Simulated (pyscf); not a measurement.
Elementary routes open to SnH₂ [singlet] + HF in the gas phase (singlet surface):
A. F–SnH₃ (F–H broken; F–Sn, H–Sn formed)
B. F–SnH: [singlet] + H₂ (H–Sn, F–H broken; F–Sn, H–H formed)

Optimised with ωB97X-D3(BJ)/def2-SVP in PySCF.

Rank the routes by free-energy barrier at 298 K, lowest first, for ωB97M-D3(BJ)/def2-TZVP energies (ideal gas, 1 atm, RRHO with modes under 100 cm⁻¹ raised to 100, one conformer, R ln 2 for chiral ones without a mode under 150 cm⁻¹).

B (34.3 kJ/mol), A (124.4 kJ/mol)

Route B is the fastest of these, ahead of the next by 90.1 kJ/mol. The most stable products are those of B (ΔG = -93.6 kJ/mol), so kinetics and thermodynamics agree. At 1200 K B is still the fastest. A: On the reactant side the descent ends in a complex, 27.3 kJ/mol under the separated species and 110.0 kJ/mol under the saddle at ωB97X-D3(BJ)/def2-TZVP. B: On the reactant side the descent ends in a bound adduct, 35.8 kJ/mol under the separated species and 30.0 kJ/mol under the saddle at ωB97X-D3(BJ)/def2-TZVP. Only these routes are compared; each barrier is that of the saddle found, and lower ones may exist. Elements past Kr carry the def2 core potentials, without spin-orbit coupling.
